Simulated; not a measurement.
**Cubic perovskite CsSnBr3**

These are PBEsol-D3(BJ) (plane waves, PAW) values and carry that method's errors.

Run with plane-wave cutoff 520 eV, 6×6×6 k mesh, Fermi–Dirac smearing 0.01 eV, scalar-relativistic PAW data made under PBE.

Cell (relaxed at this level):

```
CsSnBr3
1.0
    5.68758     0.00000     0.00000
    0.00000     5.68758     0.00000
    0.00000     0.00000     5.68758
Cs Sn Br
1 1 3
Cartesian
  0.00000   0.00000   0.00000
  2.84379   2.84379   2.84379
  2.84379   0.00000   2.84379
  0.00000   2.84379   2.84379
  2.84379   2.84379   0.00000
```

* **bulk modulus**: 24.1 GPa
* **band gap**: none
* **pressure derivative B′ of the bulk modulus**: 4.9

Note: the relaxation could not lower the start's symmetry, so the cell can be a saddle point above a distorted one.

Spin–orbit coupling is not included; it can open a gap where bands touch, and shift volumes and moduli.

Static lattice: no zero-point or thermal effects.
